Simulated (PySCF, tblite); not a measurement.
# C3H3N: deprotonation, NMR shifts, part 4 of 4

tblite 0.8.0 and PySCF 2.14.0. Atoms count from 0. The steps go on from the part before.

## Step 39: Single point (C3H2N−, [CH-]=CC#N): wB97X-D3(BJ)/def2-TZVPP

Geometry: PBE0-D3(BJ)/ma-def2-SVP.

The job: settings as JSON, then the geometry in Å.

```
{"job": {"kind": "sp", "xc": "wB97X", "basis": "def2-TZVPP", "d3": "d3bj", "grid": 4}, "charge": -1, "multiplicity": 1}
C     -1.073643     0.320995    -0.139508
C      0.063617    -0.427776    -0.014056
C      1.375929     0.146885    -0.015390
N      2.467533     0.561926    -0.008276
H     -1.933014    -0.393827    -0.104421
H      0.111412    -1.532815     0.102694
```

Output:

```text
coarse grid: 5560 points
cycle   1  E = -170.2652307512  dE =  3.532e-01  |g| = 5.214e-01  |ddm| = 2.115e+00
cycle   2  E = -170.2533075047  dE =  1.192e-02  |g| = 6.613e-01  |ddm| = 1.658e+00
cycle   3  E = -170.3418819627  dE = -8.857e-02  |g| = 8.481e-02  |ddm| = 6.432e-01
cycle   4  E = -170.3434887353  dE = -1.607e-03  |g| = 4.144e-02  |ddm| = 1.578e-01
cycle   5  E = -170.3439556379  dE = -4.669e-04  |g| = 1.138e-02  |ddm| = 8.406e-02
cycle   6  E = -170.3439971934  dE = -4.156e-05  |g| = 2.927e-03  |ddm| = 3.462e-02
cycle   7  E = -170.3440038792  dE = -6.686e-06  |g| = 1.217e-03  |ddm| = 1.927e-02
final grid: 145120 points
cycle   8  E = -170.3319051675  dE = -2.171e-05  |g| = 1.781e-03  |ddm| = 5.046e-02
cycle   9  E = -170.3319058508  dE = -6.833e-07  |g| = 1.367e-03  |ddm| = 6.341e-03
cycle  10  E = -170.3319062646  dE = -4.138e-07  |g| = 4.789e-04  |ddm| = 1.444e-03
cycle  11  E = -170.3319063301  dE = -6.546e-08  |g| = 2.717e-04  |ddm| = 1.387e-03
cycle  12  E = -170.3319063552  dE = -2.511e-08  |g| = 5.244e-05  |ddm| = 8.995e-04
cycle  13  E = -170.3319063584  dE = -3.238e-09  |g| = 2.092e-05  |ddm| = 6.530e-04
converged SCF energy = -170.3319063584
```

It took 10 s on 1 thread of Arm Neoverse N1, shared host.

## Step 40: Single point (C₃H₂N−, [CH-]=CC#N): wB97X-D3(BJ)/def2-TZVPP in toluene

Geometry: PBE0-D3(BJ)/ma-def2-SVP.

The job: settings as JSON, then the geometry in Å.

```
{"job": {"kind": "sp", "xc": "wB97X", "basis": "def2-TZVPP", "d3": "d3bj", "grid": 4, "solvent": "toluene"}, "charge": -1, "multiplicity": 1}
C     -1.073643     0.320995    -0.139508
C      0.063617    -0.427776    -0.014056
C      1.375929     0.146885    -0.015390
N      2.467533     0.561926    -0.008276
H     -1.933014    -0.393827    -0.104421
H      0.111412    -1.532815     0.102694
```

Output:

```text
final grid: 145120 points
cycle   1  E = -170.3868750398  dE = -4.479e-04  |g| = 1.489e-02  |ddm| = 2.783e-01
cycle   2  E = -170.3869250269  dE = -4.999e-05  |g| = 1.186e-02  |ddm| = 5.800e-02
cycle   3  E = -170.3869609959  dE = -3.597e-05  |g| = 2.705e-03  |ddm| = 2.113e-02
cycle   4  E = -170.3869643808  dE = -3.385e-06  |g| = 1.624e-03  |ddm| = 1.396e-02
cycle   5  E = -170.3869654605  dE = -1.080e-06  |g| = 6.093e-04  |ddm| = 7.827e-03
cycle   6  E = -170.3869656053  dE = -1.448e-07  |g| = 1.467e-04  |ddm| = 2.411e-03
cycle   7  E = -170.3869656188  dE = -1.347e-08  |g| = 4.629e-05  |ddm| = 7.330e-04
cycle   8  E = -170.3869656208  dE = -2.019e-09  |g| = 1.744e-05  |ddm| = 2.925e-04
converged SCF energy = -170.3869656208
```

It took 11 s on 1 thread of Arm Neoverse N1, shared host; peak memory 0.59 GiB.

## Step 41: Deprotonation: wB97X-D3(BJ)/def2-TZVPP

This step combines the energies above: geometries from PBE0-D3(BJ)/ma-def2-SVP, zero-point and thermal terms from PBE0-D3(BJ)/ma-def2-SVP.

The job: settings as JSON, then the geometry in Å.

```
{"job": {"kind": "ac", "geom": {"xc": "PBE0", "basis": "ma-def2-SVP", "d3": "d3bj", "grid": 1}, "hess": 1, "level": {"xc": "wB97X", "basis": "def2-TZVPP", "d3": "d3bj", "grid": 4, "solvents": ["toluene"]}}, "charge": 0, "multiplicity": 1}
C     -1.026386     0.252886    -0.013748
C      0.100157    -0.469628    -0.047848
C      1.402096     0.112015     0.044966
N      2.465197     0.569280     0.119257
H     -1.007370     1.340656     0.088348
H     -2.000143    -0.236136    -0.088337
H      0.071637    -1.559236    -0.150260
```

Output (the driver's rows laid out field by field):

```text
deprotonation site by site, wB97X-D3(BJ)/def2-TZVPP // PBE0-D3(BJ)/ma-def2-SVP

row 1
  formula                 C3H2N
  charge                  -1
  multiplicity            1
  smiles                  C=C=C=[N-]
  kept                    yes
  pieces                  1
  point_group             Cs
  atom                    1
  element                 C
  electronic              1610.86
  enthalpy                1580.4
  free_energy             1548.84
  solution                toluene 1415.81
  share_gas               1.0
  share_solution          toluene 1.0

row 2
  formula                 C3H2N
  charge                  -1
  multiplicity            1
  smiles                  [CH-]=CC#N
  kept                    yes
  pieces                  1
  point_group             Cs
  atom                    0
  element                 C
  electronic              1651.24
  enthalpy                1619.24
  free_energy             1587.84
  solution                toluene 1455.81
  share_gas               1.471e-07
  share_solution          toluene 9.824e-08
```

Wall time 68 s (1 thread of Arm Neoverse N1, shared host); peak memory 0.59 GiB.

Energy needed to remove a proton (kJ/mol, gas phase, 298 K for the thermal columns):

```csv
site,product,electronic,enthalpy,free energy
C1,C=C=C=[N-],1610.9,1580.4,1548.8
C0,[CH-]=CC#N,1651.2,1619.2,1587.8
```

Free energies in a continuum (kJ/mol, same sign; the bare proton is left unsolvated, so these are no solution acidities or basicities): toluene: C1 1415.8, C0 1455.8.

## Step 42: Summary of results

What follows sums up all 4 parts.

```
                                           quantity                                                               value
          strongest single infrared mode (GFN2-xTB)                                               2378 cm⁻¹, 127 km/mol
                       zero-point energy (GFN2-xTB)                                                       30.9 kcal/mol
                                        point group                                                                  Cs
               rotational constants (main isotopes)                                               50.33, 4.94, 4.50 GHz
ΔH of deprotonation, C1 (wB97X-D3(BJ)/ma-def2-TZVP)                                                       1571.7 kJ/mol
ΔH of deprotonation, C0 (wB97X-D3(BJ)/ma-def2-TZVP)                                                       1610.5 kJ/mol
              shieldings of C, H, N (PBE0/pcSseg-1)  C0 37.6, C2 62.6, C1 67.7, H4 24.8, H5 25.0, H6 25.6, N3 -60.0 ppm
  ΔH of deprotonation, C1 (BLYP-D3(BJ)/aug-cc-pVDZ)                                                       1536.5 kJ/mol
  ΔH of deprotonation, C0 (BLYP-D3(BJ)/aug-cc-pVDZ)                                                       1585.6 kJ/mol
  ΔH of deprotonation, C1 (wB97X-D3(BJ)/def2-TZVPP)                                                       1580.4 kJ/mol
  ΔH of deprotonation, C0 (wB97X-D3(BJ)/def2-TZVPP)                                                       1619.2 kJ/mol
```

All 15 modes are real, so the xTB geometry is a minimum. The strongest single mode, at 2378 cm⁻¹, moves mainly C2 and N3. GFN2-xTB is a fitted tight-binding method: band positions and strengths are rough. Its intensities can rank the bands wrongly. Over 2 steps the energy fell by 0.036 eV; of the close pairs, C1–C2 changed most, 1.411 to 1.429 Å (PBE0/ma-def2-SVP). At wB97X-D3(BJ)/ma-def2-TZVP the ΔH of deprotonation runs from 1571.7 kJ/mol (C1) to 1610.5 kJ/mol (C0). At PBE0/pcSseg-1: The widest tensor belongs to N3: span 444 ppm, with a paramagnetic part of -399 ppm. At BLYP-D3(BJ)/aug-cc-pVDZ the ΔH of deprotonation runs from 1536.5 kJ/mol (C1) to 1585.6 kJ/mol (C0). At wB97X-D3(BJ)/def2-TZVPP the ΔH of deprotonation runs from 1580.4 kJ/mol (C1) to 1619.2 kJ/mol (C0). def2-TZVPP has no diffuse functions, so free anions lie too high and their energies here are off.
